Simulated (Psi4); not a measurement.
**CCSD/cc-pVTZ run of N2H4 (SMILES NN)**

What is the vertical ionisation energy of N2H4 at CCSD/cc-pVTZ? 

The results are computed with Psi4 1.11.

1 further run of the same task is left out (set aside as unsound or not needed).

**1. The structure to begin with**

N2H4: 6 atoms, total charge 0, spin state singlet. As SMILES, `NN`. The coordinates come from a PBE0-D4/def2-TZVP relaxation. This is one conformer, not always the lowest.

Bond lengths: N1–N2 1.415 Å, N1–H3 1.014 Å, N1–H4 1.011 Å, N2–H5 1.014 Å, N2–H6 1.011 Å. Angles: N1–N2–H5 112.7°, N1–N2–H6 108.2°, N2–N1–H3 112.7°, N2–N1–H4 108.2°, H5–N2–H6 108.3°, H3–N1–H4 108.3°.

**2. The energy at CCSD/cc-pVTZ**

Contents of calc.py:

```python
import psi4

psi4.set_memory(1600000000)
psi4.set_num_threads(1)
psi4.set_output_file('psi4.out', False)

m = psi4.geometry("""
N     -0.135100    -0.701700     0.195900
N      0.447300     0.583800     0.089900
H     -1.076200    -0.737600    -0.180500
H      0.438700    -1.352200    -0.322700
H      0.103900     1.104700    -0.709700
H      0.221500     1.102900     0.927100
symmetry c1
no_reorient
no_com
""")

psi4.set_options(dict(basis='cc-pVTZ', puream=True, e_convergence=1e-09, d_convergence=1e-08, scf_type='pk', num_frozen_docc=2))

e = psi4.energy('ccsd', molecule=m)
print('E =', round(e, 9))
```

Command:

```bash
$ python calc.py
```

psi4.out:

```text
Psi4 1.11 release

   => Loading Basis Set <=

    Name: CC-PVTZ
    Role: ORBITAL
    Keyword: BASIS

         ---------------------------------------------------------
                                   SCF
                              RHF Reference
                        1 Threads,   1525 MiB Core
         ---------------------------------------------------------

  ==> Geometry <==

    Molecular point group: c1
    Full point group: C1

    Geometry (in Angstrom), charge = 0, multiplicity = 1:

       Center              X                  Y                   Z               Mass
    ------------   -----------------  -----------------  -----------------  -----------------
         N           -0.135100000000    -0.701700000000     0.195900000000    14.003074004430
         N            0.447300000000     0.583800000000     0.089900000000    14.003074004430
         H           -1.076200000000    -0.737600000000    -0.180500000000     1.007825032230
         H            0.438700000000    -1.352200000000    -0.322700000000     1.007825032230
         H            0.103900000000     1.104700000000    -0.709700000000     1.007825032230
         H            0.221500000000     1.102900000000     0.927100000000     1.007825032230

  Running in c1 symmetry.

  Rotational constants: A =      3.77047  B =      0.82534  C =      0.78720 [cm^-1]
  Rotational constants: A = 113035.87735  B =  24743.08811  C =  23599.61857 [MHz]
  Nuclear repulsion =   41.833711016275608

  Charge       = 0
  Multiplicity = 1
  Electrons    = 18
  Nalpha       = 9
  Nbeta        = 9

  ==> Algorithm <==

  SCF Algorithm Type is PK.
  DIIS enabled.
  MOM disabled.
  Fractional occupation disabled.
  Guess Type is SAD.
  Energy threshold   = 1.00e-09
  Density threshold  = 1.00e-08
  Integral threshold = 1.00e-12

  ==> Primary Basis <==

  Basis Set: CC-PVTZ
    Blend: CC-PVTZ
    Number of shells: 44
    Number of basis functions: 116
    Number of Cartesian functions: 130
    Spherical Harmonics?: true
    Max angular momentum: 3

  ==> Integral Setup <==

  Using in-core PK algorithm.
   Calculation information:
      Number of atoms:                   6
      Number of AO shells:              44
      Number of primitives:             84
      Number of atomic orbitals:       130
      Number of basis functions:       116

      Integral cutoff                 1.00e-12
      Number of threads:                 1

  Performing in-core PK
  Using 46056582 doubles for integral storage.
  We computed 490477 shell quartets total.
  Whereas there are 490545 unique shell quartets.

  ==> DiskJK: Disk-Based J/K Matrices <==

    J tasked:                  Yes
    K tasked:                  Yes
    wK tasked:                  No
    Memory [MiB]:             1144
    Schwarz Cutoff:          1E-12

  Minimum eigenvalue in the overlap matrix is 1.1579301946E-03.
  Reciprocal condition number of the overlap matrix is 1.7774280445E-04.
    Using symmetric orthogonalization.

  ==> Pre-Iterations <==

  SCF Guess: Superposition of Atomic Densities via on-the-fly atomic UHF (no occupation information).

   -------------------------
    Irrep   Nso     Nmo
   -------------------------
     A        116     116
   -------------------------
    Total     116     116
   -------------------------

  ==> Iterations <==

                        Total Energy        Delta E     RMS |[F,P]|

   @RHF iter SAD:  -110.63832357871523   -1.10638e+02   0.00000e+00
   @RHF iter   1:  -111.13808179086132   -4.99758e-01   3.57890e-03 DIIS/ADIIS
   @RHF iter   2:  -111.20634949915036   -6.82677e-02   1.81637e-03 DIIS/ADIIS
   @RHF iter   3:  -111.22362768138055   -1.72782e-02   2.82832e-04 DIIS/ADIIS
   @RHF iter   4:  -111.22450940956342   -8.81728e-04   5.88668e-05 DIIS
   @RHF iter   5:  -111.22455212924565   -4.27197e-05   1.14112e-05 DIIS
   @RHF iter   6:  -111.22455452243170   -2.39319e-06   2.60795e-06 DIIS
   @RHF iter   7:  -111.22455465593320   -1.33502e-07   6.47059e-07 DIIS
   @RHF iter   8:  -111.22455466568717   -9.75396e-09   1.75342e-07 DIIS
   @RHF iter   9:  -111.22455466633406   -6.46892e-10   3.62807e-08 DIIS
   @RHF iter  10:  -111.22455466636235   -2.82938e-11   9.06693e-09 DIIS
  Energy and wave function converged.

  ==> Post-Iterations <==

    Orbital Energies [Eh]
    ---------------------

    Doubly Occupied:

       1A    -15.561757     2A    -15.561272     3A     -1.255454
       4A     -1.003780     5A     -0.675353     6A     -0.665278
       7A     -0.608485     8A     -0.409034     9A     -0.403933

    Virtual:

      10A      0.141452    11A      0.170614    12A      0.213072
      13A      0.214860    14A      0.410739    15A      0.502467
      16A      0.541351    17A      0.563048    18A      0.590174
      19A      0.619022    20A      0.625816    21A      0.659980
      22A      0.721350    23A      0.722833    24A      0.755880
      25A      0.779827    26A      0.788488    27A      0.832399
      28A      0.914573    29A      1.108159    30A      1.154473
      31A      1.158447    32A      1.171842    33A      1.301445
      34A      1.360225    35A      1.410510    36A      1.480349
      37A      1.520730    38A      1.536587    39A      1.649318
      40A      1.657054    41A      1.719514    42A      1.797887
      43A      1.826733    44A      1.873186    45A      1.943160
      46A      1.969918    47A      2.133287    48A      2.137736
      49A      2.525590    50A      2.678858    51A      2.864699
      52A      2.970934    53A      3.259414    54A      3.408206
      55A      3.409987    56A      3.454977    57A      3.463414
      58A      3.522345    59A      3.534106    60A      3.545406
      61A      3.591803    62A      3.620837    63A      3.652485
      64A      3.732620    65A      3.746973    66A      3.810394
      67A      3.842790    68A      3.857270    69A      3.874978
      70A      3.908487    71A      3.989356    72A      4.060311
      73A      4.088117    74A      4.164522    75A      4.178422
      76A      4.182482    77A      4.223064    78A      4.259792
      79A      4.271278    80A      4.352379    81A      4.441524
      82A      4.502542    83A      4.505067    84A      4.549022
      85A      4.568049    86A      4.649995    87A      4.697482
      88A      4.718093    89A      4.873249    90A      4.961167
      91A      5.107478    92A      5.178094    93A      5.210328
      94A      5.346030    95A      5.500349    96A      5.550347
      97A      5.627722    98A      5.637299    99A      5.866636
     100A      5.920784   101A      5.958888   102A      6.020865
     103A      6.045067   104A      6.203469   105A      6.227272
     106A      6.261360   107A      6.284101   108A      6.353286
     109A      6.447546   110A      6.548717   111A      6.664188
     112A      7.102900   113A      7.153520   114A      7.321624
     115A     12.163937   116A     13.429709

    Final Occupation by Irrep:
              A
    DOCC [     9 ]
    NA   [     9 ]
    NB   [     9 ]

  @RHF Final Energy:  -111.22455466636235

   => Energetics <=

    Nuclear Repulsion Energy =             41.8337110162756076
    One-Electron Energy =                -233.8278392408696220
    Two-Electron Energy =                  80.7695735582316701
    Total Energy =                       -111.2245546663623514

Computation Completed

Properties will be evaluated at   0.000000,   0.000000,   0.000000 [a0]

Properties computed using the SCF density matrix

 Multipole Moments:

 ------------------------------------------------------------------------------------
     Multipole            Electronic (a.u.)      Nuclear  (a.u.)        Total (a.u.)
 ------------------------------------------------------------------------------------

 L = 1.  Multiply by 2.5417464519 to convert [e a0] to [Debye]
 Dipole X            :         -4.0906484            3.5400240           -0.5506245
 Dipole Y            :          1.5448883           -1.3369812            0.2079070
 Dipole Z            :         -3.7446247            3.2405024           -0.5041224
 Magnitude           :                                                    0.7749529

 ------------------------------------------------------------------------------------

	total time  =          6 seconds =       0.10 minutes
 MINTS: Wrapper to libmints.

   Calculation information:
      Number of threads:                 1
      Number of atoms:                   6
      Number of AO shells:              44
      Number of SO shells:              44
      Number of primitives:             84
      Number of atomic orbitals:       130
      Number of basis functions:       116

      Number of irreps:                  1
      Integral cutoff                 1.00e-12
      Number of functions per irrep: [ 116 ]

 OEINTS: Overlap, kinetic, potential, dipole, and quadrupole integrals
         stored in file 35.

      Computing two-electron integrals...done
      Computed 22805471 non-zero two-electron integrals.
        Stored in file 33.

	Wfn Parameters:
	--------------------
	Wavefunction         = CCSD
	Number of irreps     = 1
	Number of MOs        = 116
	Number of active MOs = 114
	AO-Basis             = NONE
	Semicanonical        = false
	Reference            = RHF
	Print Level          = 1

	IRREP	# MOs	# FZDC	# DOCC	# SOCC	# VIRT	# FZVR
	-----	-----	------	------	------	------	------
	 A	   116	    2	    7	    0	    107	    0
	Transforming integrals...
	IWL integrals will be deleted.
	(OO|OO)...
	Presorting SO-basis two-electron integrals.
	Sorting File: SO Ints (nn|nn) nbuckets = 1
	Constructing frozen core operators
	Starting first half-transformation.
	Sorting half-transformed integrals.
	First half integral transformation complete.
	Starting second half-transformation.
	Two-electron integral transformation complete.
	(OO|OV)...
	Starting second half-transformation.
	Two-electron integral transformation complete.
	(OO|VV)...
	Starting second half-transformation.
	Two-electron integral transformation complete.
	(OV|OO)...
	Starting first half-transformation.
	Sorting half-transformed integrals.
	First half integral transformation complete.
	Starting second half-transformation.
	Two-electron integral transformation complete.
	(OV|OV)...
	Starting second half-transformation.
	Two-electron integral transformation complete.
	(OV|VV)...
	Starting second half-transformation.
	Two-electron integral transformation complete.
	(VV|OO)...
	Starting first half-transformation.
	Sorting half-transformed integrals.
	First half integral transformation complete.
	Starting second half-transformation.
	Two-electron integral transformation complete.
	(VV|OV)...
	Starting second half-transformation.
	Two-electron integral transformation complete.
	(VV|VV)...
	Starting second half-transformation.
	Two-electron integral transformation complete.
	Frozen core energy     =   -104.73014826694008

	Size of irrep 0 of <ab|cd> integrals:    131.080 (MW) /   1048.637 (MB)
	Total:                                   131.080 (MW) /   1048.637 (MB)

	Size of irrep 0 of <ia|bc> integrals:      8.575 (MW) /     68.602 (MB)
	Total:                                     8.575 (MW) /     68.602 (MB)

	Size of irrep 0 of tijab amplitudes:       0.561 (MW) /      4.488 (MB)
	Total:                                     0.561 (MW) /      4.488 (MB)

	Nuclear Rep. energy          =     41.83371101627561
	SCF energy                   =   -111.22455466636235
	One-electron energy          =    -86.61360284229352
	Two-electron energy          =     38.28548542659383
	Reference energy             =   -111.22455466636416

	total time  =         19 seconds =       0.32 minutes
            **************************
            *                        *
            *        CCENERGY        *
            *                        *
            **************************

    Nuclear Rep. energy (wfn)     =   41.833711016275608
    SCF energy          (wfn)     = -111.224554666362351
    Reference energy    (file100) = -111.224554666364156

    Input parameters:
    -----------------
    Wave function   =     CCSD
    Reference wfn   =     RHF
    Brueckner       =     No
    Memory (Mbytes) =     1600.0
    Maxiter         =     50
    R_Convergence   =     1.0e-07
    E_Convergence   =     1.0e-09
    Restart         =     Yes
    DIIS            =     Yes
    AO Basis        =     NONE
    ABCD            =     NEW
    Cache Level     =     2
    Cache Type      =     LOW
    Print Level     =     1
    Num. of threads =     1
    # Amps to Print =     10
    Print MP2 Amps? =     No
    Analyze T2 Amps =     No
    Print Pair Ener =     No
    Local CC        =     No
    SCS-MP2         =     False
    SCSN-MP2        =     False
    SCS-CCSD        =     False

MP2 correlation energy -0.4392217228305311
                Solving CC Amplitude Equations
                ------------------------------
  Iter             Energy              RMS        T1Diag      D1Diag    New D1Diag    D2Diag
  ----     ---------------------    ---------   ----------  ----------  ----------   --------
     0        -0.439221722830531    0.000e+00    0.000000    0.000000    0.000000    0.132518
     1        -0.446376930920230    4.464e-02    0.006070    0.010919    0.010919    0.134499
     2        -0.456249095952332    1.511e-02    0.006402    0.011839    0.011839    0.140319
     3        -0.457267165069399    4.610e-03    0.007012    0.013329    0.013329    0.141648
     4        -0.457304086588932    1.136e-03    0.007077    0.013567    0.013567    0.141951
     5        -0.457336975386759    3.863e-04    0.007103    0.013685    0.013685    0.142022
     6        -0.457340223423622    1.528e-04    0.007115    0.013733    0.013733    0.142026
     7        -0.457338815305638    6.051e-05    0.007120    0.013753    0.013753    0.142024
     8        -0.457338638613481    2.285e-05    0.007122    0.013761    0.013761    0.142023
     9        -0.457338330083131    4.719e-06    0.007122    0.013762    0.013762    0.142023
    10        -0.457338278038106    1.528e-06    0.007122    0.013762    0.013762    0.142023
    11        -0.457338325538530    5.434e-07    0.007122    0.013762    0.013762    0.142023
    12        -0.457338333809000    2.245e-07    0.007122    0.013762    0.013762    0.142023
    13        -0.457338341173614    7.543e-08    0.007122    0.013762    0.013762    0.142023
    14        -0.457338340992613    2.448e-08    0.007122    0.013762    0.013762    0.142023
    15        -0.457338340952240    8.358e-09    0.007122    0.013762    0.013762    0.142023

    Iterations converged.

    Largest TIA Amplitudes:
              5   7        -0.0072565243
              2  11         0.0058890758
              3   7        -0.0056452474
              2  25        -0.0050542774
              5  18         0.0043262527
              3  28         0.0042937029
              5   9         0.0042769775
              5   1         0.0042672151
              4  29        -0.0042015166
              6  11         0.0040544350

    Largest TIjAb Amplitudes:
      4   4   4   4        -0.0311340068
      5   5   9   9        -0.0158554967
      6   6   4   4        -0.0152374642
      5   5   7   7        -0.0150772514
      6   6  11  11        -0.0149293294
      6   6   9   9        -0.0148741052
      6   6  10  10        -0.0138519638
      5   5   4   4        -0.0137207626
      2   2   4   4        -0.0134199036
      6   6   7   7        -0.0131170175

    SCF energy       (wfn)                    = -111.224554666362351
    Reference energy (file100)                = -111.224554666364156

    Opposite-spin MP2 correlation energy      =   -0.336597714378912
    Same-spin MP2 correlation energy          =   -0.102624008451619
    Singles MP2 correlation energy            =   -0.000000000000000
    MP2 correlation energy                    =   -0.439221722830531
      * MP2 total energy                      = -111.663776389194680

    Opposite-spin CCSD correlation energy     =   -0.364498932046002
    Same-spin CCSD correlation energy         =   -0.092839408906237
    Singles CCSD correlation energy           =    0.000000000000000
    CCSD correlation energy                   =   -0.457338340952240
      * CCSD total energy                     = -111.681893007316390
```

The script printed:

```text
E = -111.681893007
```

It took 56 s on 1 thread of Intel Xeon Platinum 8259CL at 2.50GHz (Skylake/Cascade Lake), shared host; peak memory 1.5 GiB.

(Continued in part 2 of 2.)
